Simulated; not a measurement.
The input, for the program:

```yaml
crystal:
  periodic: [false, false, false]
  atoms:
    - {symbol: O, position_ang: [0.000000, -0.016796, 0.000000]}
    - {symbol: H, position_ang: [0.000000, 0.133307, -0.947716]}
    - {symbol: H, position_ang: [0.000000, 0.133307, 0.947716]}
basis:
  gaussian: {orbitals: 6-31G}
magnetization: {spin_polarized: false}
correlation: {method: sc_nevpt2, electrons: outside_noble_gas}
```

```sh
$ dft run in.yaml --threads 1 --pin off --events-out ev --progress --plain --max-ram 2393MiB
```

(1) How does this run end?

## Answers

(1) Refused. The input was made wrong on purpose (method needs an active space), so the run isn't a sound calculation of what was asked.
```
Error: this correlation method needs an active space: name one as the reference
```

The CCSD(T)/6-31G run behind this (3 atoms in its input) lasted 0.03 s of wall time on one thread of Arm Neoverse V2. The host was shared, and the program was a development build.
